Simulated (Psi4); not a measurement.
# CH3Cl (chloromethane) at BP86/cc-pVDZ (ints tolerance 1e-12, sweep point 6)

Aim: the vertical singlet–triplet gap of CH3Cl (chloromethane) at BP86/cc-pVDZ (ints tolerance 1e-12, sweep point 6), from 2 runs. The job is set up through a Python script.

Program for the calculation: Psi4 1.11.

4 further runs of the same task are left out: 4 set aside as unsound or not needed.

## 1. Starting point

The species is CH3Cl (5 atoms), meant as a singlet with charge 0. As SMILES, `CCl`. The coordinates come from a PBE0-D4/def2-TZVP relaxation.

Bond lengths: C1–Cl2 1.773 Å, C1–H3 1.087 Å, C1–H4 1.088 Å, C1–H5 1.088 Å. Angles: Cl2–C1–H3 108.7°, Cl2–C1–H4 108.7°, Cl2–C1–H5 108.6°, H3–C1–H4 110.3°, H3–C1–H5 110.3°, H4–C1–H5 110.3°.

## 2. A single-point energy at BP86/cc-pVDZ (ints tolerance 1e-12, sweep point 6)

Contents of ch3cl.py:

```python
import psi4

psi4.set_memory(1600000000)
psi4.set_num_threads(1)
psi4.core.set_output_file('ch3cl.out', False)

molecule = psi4.geometry("""
C     -0.120900     0.010000     0.051300
Cl     1.469400    -0.290800    -0.672500
H     -0.284800    -0.715400     0.844700
H     -0.880000    -0.097100    -0.720100
H     -0.133800     1.019700     0.455100
symmetry c1
""")

psi4.set_options({
    'basis': 'cc-pVDZ',
    'puream': True,
    'scf_type': 'direct',
    'dft_radial_points': 99,
    'dft_spherical_points': 590,
    'ints_tolerance': 1e-12,
    'maxiter': 60,
})

e_tot, wfn = psi4.energy('bp86', molecule=molecule, return_wfn=True)
print(f'bp86 energy: {e_tot:.10f} Eh')
```

Command:

```
$ python ch3cl.py
```

ch3cl.out:

```text
[...]
  Running in c1 symmetry.
[...]
  Nuclear repulsion =   51.538287153676670
[...]
  Multiplicity = 1
[...]
  Nalpha       = 13
  Nbeta        = 13
[...]
    Number of basis functions: 47
[...]
   @DF-RKS iter   1:  -499.96146522717640   -6.24063e-02   1.27087e-02 DIIS/ADIIS
[...]
   @RKS iter  12:  -500.15280943779726   -1.30843e-08   5.66333e-07 DIIS
[...]
    Orbital Energies [Eh]
    ---------------------
    Doubly Occupied:
       1A   -100.723874     2A     -9.965604     3A     -9.172842
       4A     -6.997858     5A     -6.985736     6A     -6.985735
       7A     -0.781116     8A     -0.612846     9A     -0.403535
      10A     -0.403513    11A     -0.376747    12A     -0.254804
      13A     -0.254799
[...]
  @RKS Final Energy:  -500.15280943779726
   => Energetics <=
    Nuclear Repulsion Energy =             51.5382871536766700
    One-Electron Energy =                -790.7909995403790617
    Two-Electron Energy =                 273.9324944253193621
    DFT Exchange-Correlation Energy =     -34.8325914764143079
    Empirical Dispersion Energy =           0.0000000000000000
    VV10 Nonlocal Energy =                  0.0000000000000000
    Total Energy =                       -500.1528094377972593
[...]
 Multipole Moments:
 ------------------------------------------------------------------------------------
     Multipole            Electronic (a.u.)      Nuclear  (a.u.)        Total (a.u.)
 ------------------------------------------------------------------------------------
 L = 1.  Multiply by 2.5417464519 to convert [e a0] to [Debye]
 Dipole X            :          3.7581780           -4.4075765           -0.6493985
 Dipole Y            :         -0.7109882            0.8338383            0.1228501
 Dipole Z            :         -1.7103399            2.0058950            0.2955551
 Magnitude           :                                                    0.7239912
[...]
```

On the terminal:

```text
bp86 energy: -500.1528094378 Eh
```

It took 7.2 s on 1 thread of Intel Xeon 6975P-C (Granite Rapids), shared host; peak memory 0.65 GiB.

## 3. The triplet

Contents of job.py:

```python
import psi4

psi4.set_memory(1600000000)
psi4.set_num_threads(1)
psi4.core.set_output_file('psi4.out', False)

m = psi4.geometry("""
0 3
C     -0.120900     0.010000     0.051300
Cl     1.469400    -0.290800    -0.672500
H     -0.284800    -0.715400     0.844700
H     -0.880000    -0.097100    -0.720100
H     -0.133800     1.019700     0.455100
symmetry c1
""")

psi4.set_options({
    'basis': 'cc-pVDZ',
    'reference': 'uks',
    'puream': True,
    'scf_type': 'direct',
    'dft_radial_points': 99,
    'dft_spherical_points': 590,
    'ints_tolerance': 1e-12,
    'maxiter': 150,
})

result, w = psi4.energy('bp86', return_wfn=True)
print(f'bp86 energy: {result:.10f} Eh')
```

Command:

```
$ python job.py
```

psi4.out:

```text
[...]
  Running in c1 symmetry.
[...]
  Nuclear repulsion =   51.538287153676670
[...]
  Multiplicity = 3
[...]
  Nalpha       = 14
  Nbeta        = 12
[...]
    Number of basis functions: 47
[...]
   @DF-UKS iter   1:  -499.58018767339451    3.18871e-01   1.62068e-02 ADIIS/DIIS
[...]
   @UKS iter  25:  -499.89979774073709   -2.87196e-09   9.28679e-07 DIIS
[...]
   @S^2 Observed:                2.001892792E+00
[...]
    Orbital Energies [Eh]
    ---------------------
    Alpha Occupied:
       1A   -100.790660     2A     -9.906262     3A     -9.235690
       4A     -7.064729     5A     -7.052829     6A     -7.045258
       7A     -0.823965     8A     -0.623835     9A     -0.422012
      10A     -0.399982    11A     -0.394551    12A     -0.328554
      13A     -0.291514    14A     -0.022917
    Alpha Virtual:
      15A      0.052739    16A      0.092171    17A      0.101311
      18A      0.348018    19A      0.354188    20A      0.369405
      21A      0.433301    22A      0.463757    23A      0.491135
      24A      0.558840    25A      0.569039    26A      0.578666
[...]
  @UKS Final Energy:  -499.89979774073709
   => Energetics <=
    Nuclear Repulsion Energy =             51.5382871536766700
    One-Electron Energy =                -789.8896040875466724
    Two-Electron Energy =                 273.2769566205901697
    DFT Exchange-Correlation Energy =     -34.8254374274572953
    Empirical Dispersion Energy =           0.0000000000000000
    VV10 Nonlocal Energy =                  0.0000000000000000
    Total Energy =                       -499.8997977407370854
[...]
 Multipole Moments:
 ------------------------------------------------------------------------------------
     Multipole            Electronic (a.u.)      Nuclear  (a.u.)        Total (a.u.)
 ------------------------------------------------------------------------------------
 L = 1.  Multiply by 2.5417464519 to convert [e a0] to [Debye]
 Dipole X            :          4.3674681           -4.4075765           -0.0401084
 Dipole Y            :         -0.7897130            0.8338383            0.0441252
 Dipole Z            :         -2.0222480            2.0058950           -0.0163530
 Magnitude           :                                                    0.0618315
[...]
```

The script printed:

```text
bp86 energy: -499.8997977407 Eh
```

Wall time 13 s (1 thread of Intel Xeon 6975P-C (Granite Rapids), shared host); peak memory 0.65 GiB.

## 4. Results

Level: BP86/cc-pVDZ (ints tolerance 1e-12, sweep point 6).

| quantity | value |
| --- | --- |
| singlet: total energy | -500.15281 Eh |
| singlet: dipole moment | 1.84 D |
| singlet: HOMO energy | -6.93 eV |
| singlet: LUMO energy | 0.01 eV |
| singlet: HOMO–LUMO gap | 6.94 eV |
| triplet: total energy | -499.89980 Eh |
| triplet: dipole moment | 0.16 D |
| triplet: HOMO energy (highest over α and β) | -0.62 eV |
| triplet: ⟨S²⟩ | 2.002 |
| vertical energy of the triplet above the singlet | 6.885 eV |

At this shape the triplet lies 6.88 eV (664 kJ/mol) above the singlet.
